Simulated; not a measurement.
Job for the program: SC-NEVPT2 on CASSCF(3,3)/6-31G on H3Si (SMILES [SiH3]), 2S+1 = 2, a point of a bond scan (R = 4.004 Å).

Input:
```yaml
crystal:
  periodic: [false, false, false]
  atoms:
    - {symbol: Si, position_ang: [-0.00039066, 0.00003853, 0.08029000]}
    - {symbol: H, position_ang: [-1.55005301, 3.47796140, -1.15738525]}
    - {symbol: H, position_ang: [1.40562591, -0.14536868, -0.36778657]}
    - {symbol: H, position_ang: [-0.82581695, -1.14332879, -0.37816514]}
basis:
  gaussian:
    orbitals: 6-31G
    pivot_positions_ang: [[-0.00039066, 0.00003853, 0.08029000], [-1.55005301, 3.47796140, -1.15738525], [1.40562591, -0.14536868, -0.36778657], [-0.82581695, -1.14332879, -0.37816514]]
magnetization: {spin_polarized: false, initial_magnetization: 1}
correlation: {method: sc_nevpt2, electrons: outside_noble_gas, active_space: {window: {electrons: 3, orbitals: 3}}}
output: {orbitals: {seedname: ./end}}
```

Output:

```
WARN dft: RAYON_NUM_THREADS=1 ignored (pool sized by the plan → 1); use --threads N
Functional definition: HF
integrals: 0.00 GiB planned
252 factors; integrals over basis functions are off by at most 1.8e-4 eV
mean field: 0.04 GiB planned
mean field evaluation 1: about -7901.5292 eV, gradient 9.0e0 eV
mean field evaluation 2: about -7901.5295 eV, gradient 9.0e0 eV
mean field evaluation 4: about -7903.7435 eV, gradient 2.1e0 eV
mean field evaluation 8: about -7903.7838 eV, gradient 1.6e-1 eV
mean field evaluation 16: about -7903.7815 eV, gradient 5.3e-1 eV
mean field -7903.78434240 eV, -290.4587172057 hartree, gradient 2.4e-6 eV, S^2 0.750000; 1 other end points of the search recorded, 0 dependent functions left out
reference -7903.78434240 eV, -290.4587172057 hartree; 9, 8 occupied and 10, 11 virtual orbitals, 252 factors
configuration interaction: 0.01 GiB planned
configuration interaction: 0.00 GiB planned
state -7904.20312249 eV, -290.4741070903 hartree
state -7904.20312249 eV, -290.4741070903 hartree; corrected -7905.05809988 eV, -290.5055269299 hartree
configuration interaction: 0.00 GiB planned
state -7904.08563683 eV, -290.4697895717 hartree
state -7904.08563683 eV, -290.4697895717 hartree; corrected -7905.04431818 eV, -290.5050204615 hartree
state -7904.20312249 eV, -290.4741070903 hartree; corrected -7905.05809988 eV, -290.5055269299 hartree
Total energy: -7905.05809988 eV, -290.5055269299 hartree
```

Self-consistency was reached.

Cost: roughly 0.5 core-seconds.
